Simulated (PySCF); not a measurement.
H3Si, SMILES [SiH3] (connectivity only; charge and spin as stated), charge +1, multiplicity 1. Atoms are numbered in the order given.

```xyz
4

Si     0.0000     0.0000     0.0000
H     -1.4677     0.0000     0.0000
H      0.7338     1.2711     0.0000
H      0.7338    -1.2711     0.0000
```
Charge +1, spin multiplicity 1.

Geometry optimised at B3LYP-D3(BJ)/def2-TZVPD. The multiplicity is an assumed one; other spin states were not compared. The isomer is the one that the SMILES or the coordinates give; other isomers of the formula were not compared.

Calculation: PySCF with PBE0/def2-TZVPD.

Mulliken values depend strongly on the basis, most of all with diffuse functions as here. ESP charges are fitted to the potential on shells at 1.4 to 2.0 van der Waals radii. Atomic charges (e):

| atom | meta-Löwdin | ESP fit | Mulliken | IAO |
|---|---|---|---|---|
| Si1 | (withheld) | 1.02 | 0.48 | 1.03 |
| H2 | (withheld) | 0.00 | 0.17 | -0.01 |
| H3 | (withheld) | -0.01 | 0.17 | -0.01 |
| H4 | (withheld) | -0.01 | 0.17 | -0.01 |

Task: Some entries are withheld; supply them. (Estimate from the structure and the level; the computed values follow.)

Result: 
- Si1, meta-Löwdin: 0.93
- H2, meta-Löwdin: 0.02
- H3, meta-Löwdin: 0.02
- H4, meta-Löwdin: 0.02
